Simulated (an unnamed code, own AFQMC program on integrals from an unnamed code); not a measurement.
# CH₂B (doublet): quantum Monte Carlo beside coupled cluster, cc-pVTZ, part 2 of 2

unnamed code, Gaussian basis, and an in-house AFQMC program on its integrals; all values are calculated; cc-pVTZ, frozen cores.

## Step 10: Phaseless AFQMC, CISD trial on UHF

It reads the integrals that the CCSD(T) run on this determinant wrote.

Run with:

```sh
> afqmc ham --method phaseless --trial cisd --walkers 800 --populations 20 --least-time 60 --time-step 0.005 --steps-per-block 50 --equilibration-blocks 28 --max-blocks 4000 --target-error 0.00018 --factor-cut 1e-05 --start spin_pure --seed 3433 --release-times 0.24,0.5,1,1.5 --release-step 0.02 --release-every 3 --taylor-order 6
```

Standard output:

```text
orbitals 86  electrons 5 4  factors 502 of 502
reference energy -63.60195484 Eh
CCSD correlation -0.24629161 Eh in 13 cycles, weight of the determinant in the CISD state 0.8593
energy of the start -63.838979 Eh
 block  time / (1/Eh)  mean weight  energy / Eh
     1     0.250  0.9992  -63.843765
     2     0.500  1.0007  -63.848701
     3     0.750  0.9999  -63.852093
     4     1.000  0.9999  -63.854708
     5     1.250  1.0000  -63.856892
     6     1.500  0.9998  -63.856542
     7     1.750  0.9991  -63.855928
     8     2.000  1.0004  -63.857019
     9     2.250  0.9998  -63.858828
    10     2.500  1.0003  -63.860228
    13     3.250  1.0004  -63.857719
    17     4.250  0.9996  -63.860868
    21     5.250  0.9999  -63.861779
    25     6.250  0.9992  -63.861685
    29     7.250  1.0003  -63.862277
    33     8.250  1.0001  -63.862449
    37     9.250  1.0005  -63.860972
    41    10.250  1.0000  -63.861256
    45    11.250  1.0000  -63.860118
    49    12.250  1.0006  -63.859690
    53    13.250  1.0010  -63.861470
    57    14.250  1.0004  -63.859494
    61    15.250  1.0001  -63.859422
    65    16.250  0.9993  -63.860152
    69    17.250  0.9987  -63.857948
    73    18.250  1.0001  -63.860450
    77    19.250  0.9999  -63.860029
    81    20.250  1.0006  -63.859797
    85    21.250  0.9993  -63.861754
    89    22.250  1.0004  -63.862221
    93    23.250  0.9995  -63.861227
    97    24.250  0.9993  -63.859902
   101    25.250  1.0002  -63.860636
   105    26.250  1.0005  -63.859154
   109    27.250  1.0008  -63.861599
   113    28.250  1.0007  -63.860457
   117    29.250  1.0007  -63.858925
   121    30.250  0.9997  -63.857027
   125    31.250  0.9999  -63.859002
   129    32.250  1.0005  -63.858769
   133    33.250  1.0001  -63.856845
   137    34.250  1.0005  -63.857918
   141    35.250  1.0003  -63.857270
   145    36.250  0.9993  -63.860459
   149    37.250  0.9991  -63.861211
   153    38.250  0.9998  -63.859109
   157    39.250  0.9995  -63.860678
   161    40.250  1.0002  -63.862327
   165    41.250  0.9998  -63.859001
   169    42.250  1.0000  -63.861535
   173    43.250  1.0003  -63.861191
   177    44.250  0.9999  -63.859881
error from the spread of 20 populations
released: time / (1/Eh)  energy / Eh  error  mean overlap
  0.24  -63.860737  0.000180  0.9999
  0.50  -63.860807  0.000124  1.0000
  1.00  -63.860870  0.000166  1.0052
  1.50  -63.861364  0.000213  1.0030
energy -63.860391 +/- 0.000179 Eh
```

Energy -1737.7298 ± 0.0049 eV. Caveats: constraint bias not in the error.

## Step 11: Phaseless AFQMC, single-determinant trial on UHF

It reads the integrals that the CCSD(T) run on this determinant wrote.

Run with:

```sh
> afqmc ham --method phaseless --trial hf --walkers 800 --populations 10 --least-time 40 --time-step 0.005 --steps-per-block 20 --equilibration-blocks 112 --max-blocks 4000 --target-error 0.0009000000000000001 --factor-cut 1e-05 --start spin_pure --seed 448 --taylor-order 6
```

Standard output:

```text
orbitals 86  electrons 5 4  factors 502 of 502
reference energy -63.60195484 Eh
CCSD correlation -0.24629161 Eh in 13 cycles, weight of the determinant in the CISD state 0.8593
energy of the start -63.606229 Eh
 block  time / (1/Eh)  mean weight  energy / Eh
     1     0.100  1.0011  -63.670835
     2     0.200  1.0027  -63.715335
     3     0.300  1.0016  -63.747793
     4     0.400  1.0006  -63.775100
     5     0.500  1.0010  -63.793487
     6     0.600  1.0019  -63.804626
     7     0.700  1.0009  -63.815586
     8     0.800  1.0002  -63.827634
     9     0.900  1.0004  -63.832065
    10     1.000  1.0010  -63.838562
    19     1.900  1.0014  -63.857326
    28     2.800  0.9998  -63.860954
    37     3.700  0.9990  -63.845079
    46     4.600  1.0005  -63.852801
    55     5.500  1.0004  -63.854112
    64     6.400  0.9993  -63.851025
    73     7.300  0.9996  -63.861396
    82     8.200  1.0002  -63.866330
    91     9.100  1.0011  -63.867608
   100    10.000  0.9996  -63.861582
   109    10.900  1.0004  -63.868652
   118    11.800  1.0003  -63.865727
   127    12.700  0.9997  -63.855562
   136    13.600  1.0001  -63.855450
   145    14.500  0.9993  -63.853101
   154    15.400  1.0000  -63.863308
   163    16.300  0.9996  -63.872598
   172    17.200  1.0005  -63.854486
   181    18.100  1.0003  -63.856894
   190    19.000  1.0002  -63.862009
   199    19.900  1.0003  -63.870964
   208    20.800  0.9996  -63.856684
   217    21.700  1.0004  -63.862322
   226    22.600  0.9993  -63.865601
   235    23.500  1.0000  -63.858124
   244    24.400  1.0003  -63.857531
   253    25.300  1.0003  -63.855713
   262    26.200  0.9998  -63.851329
   271    27.100  1.0000  -63.867019
   280    28.000  0.9997  -63.866420
   289    28.900  1.0002  -63.859456
   298    29.800  1.0003  -63.859321
   307    30.700  1.0013  -63.861999
   316    31.600  0.9995  -63.867223
   325    32.500  1.0001  -63.864182
   334    33.400  0.9997  -63.859142
   343    34.300  1.0005  -63.853512
   352    35.200  1.0003  -63.847963
   361    36.100  0.9993  -63.855111
   370    37.000  1.0005  -63.873644
   379    37.900  1.0004  -63.873079
error from the spread of 10 populations
energy -63.860409 +/- 0.000840 Eh
```

Energy -1737.7303 ± 0.0228 eV. Caveats: constraint bias not in the error.

## Step 12: Free-projection AFQMC, CISD trial on UHF

It reads the integrals that the CCSD(T) run on this determinant wrote.

Run with:

```sh
> afqmc ham --method free --trial cisd --walkers 800 --time-step 0.03 --max-blocks 4000 --target-error 0.00036 --factor-cut 1e-05 --seed 6207 --times 0,0.3,0.6,1.2,1.8,2.4,3.6,4.8,6 --taylor-order 8
```

Standard output:

```text
orbitals 86  electrons 5 4  factors 502 of 502
reference energy -63.60195484 Eh
CCSD correlation -0.24629161 Eh in 13 cycles, weight of the determinant in the CISD state 0.8593
repeat  energy at the last time / Eh  error
    10  -63.862283  0.001715
    20  -63.860070  0.001230
    30  -63.860758  0.000909
    40  -63.861351  0.000800
    50  -63.861578  0.000773
    60  -63.861628  0.000740
    70  -63.861395  0.000651
    80  -63.861408  0.000595
time / (1/Eh)  energy / Eh  error  mean overlap
  0.00  -63.848216  0.000053  1.1634
  0.30  -63.856232  0.000077  1.1631
  0.60  -63.858682  0.000102  1.1630
  1.20  -63.860589  0.000110  1.1602
  1.80  -63.860853  0.000144  1.1589
  2.40  -63.861189  0.000163  1.1604
  3.60  -63.861320  0.000262  1.1517
  4.80  -63.861110  0.000338  1.1511
  6.00  -63.861529  0.000590  1.1854
energy -63.861529 +/- 0.000590 Eh
```

Energy -1737.7607 ± 0.0160 eV. Caveats: remainder of the start not in the error; start is not spin pure; error above the target.

## Step 13: All levels side by side

On the UHF determinant, counted from CCSDT(Q) (a yardstick, not exact):

| level | energy (eV) | from CCSDT(Q) (kcal/mol) | statistical error (kcal/mol) |
| --- | --- | --- | --- |
| HF | -1730.6974 | +162.87 |  |
| MP2 | -1736.6494 | +25.62 |  |
| CCSD | -1737.3993 | +8.32 |  |
| CCSD(T) | -1737.7102 | +1.15 |  |
| CCSDT(Q) | -1737.7602 | 0.00 |  |
| Phaseless AFQMC, CISD trial, step 0.005, 800 walkers | -1737.7298 | +0.70 | 0.11 |
| Phaseless AFQMC, single-determinant trial, step 0.005, 800 walkers | -1737.7303 | +0.69 | 0.53 |
| Free-projection AFQMC, CISD trial, step 0.03, 800 walkers | -1737.7607 | -0.01 | 0.37 |

The functionals' totals stand on their own zeros and serve differences with other points: PBE -1739.380 eV; r2SCAN -1740.983 eV; PBE0 -1739.653 eV; B3LYP -1742.288 eV; wB97M-V -1741.029 eV; B2PLYP -1740.316 eV.

## Step 14: Results

This closing draws on all 2 parts.

| quantity | value |
| --- | --- |
| CCSD(T) on UHF from CCSDT(Q) | +1.15 kcal/mol |
| Phaseless AFQMC, CISD trial on UHF from CCSDT(Q) | +0.70 ± 0.11 kcal/mol |
| Phaseless AFQMC, single-determinant trial on UHF from CCSDT(Q) | +0.69 ± 0.53 kcal/mol |
| Free-projection AFQMC, CISD trial on UHF from CCSDT(Q) | -0.01 ± 0.37 kcal/mol |

On UHF the phaseless walk with the CISD trial lies +0.70 kcal/mol from CCSDT(Q), 6 times its error bar. Free projection has no constraint; at the last time it gives -0.01 ± 0.37 kcal/mol, and from a start that isn't spin pure other spins can mix in. Error bars are statistical and leave out the constraint, the time step and what remains of the start.
